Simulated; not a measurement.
in.yaml

```yaml
crystal:
  periodic: [false, false, false]
  atoms:
    - {symbol: N, position_ang: [0.000346, -0.000071, -0.066679]}
    - {symbol: H, position_ang: [0.938533, 0.012953, 0.313733]}
    - {symbol: H, position_ang: [-0.482601, 0.808210, 0.305505]}
    - {symbol: H, position_ang: [-0.460745, -0.820176, 0.307354]}
basis:
  gaussian: {orbitals: 6-31G}
magnetization: {spin_polarized: false, initial_magnetization: 2}
correlation: {active_space: {window: {electrons: 4, orbitals: 4}, states: [{multiplicity: 3, weights: [1, 1]}], root: 5}}
```

```sh
$ dft run in.yaml --threads 1 --pin off --events-out ev --progress --plain --max-ram 2393MiB
```

(1) One thing in this input was set wrong on purpose, beside settings that are merely unusual. What is the gravest fault, and what does the program do?

## Answers

(1) Root beyond the states. How the run ends: refused.
```
Error: the active space averages no state 5, counted from zero
```

Timing: the calculation behind this (4 atoms in its input) lasted 0.03 s of wall time on one thread of Intel Xeon at 2.6 GHz. The host was shared, so the time is rough. The program was a development build.
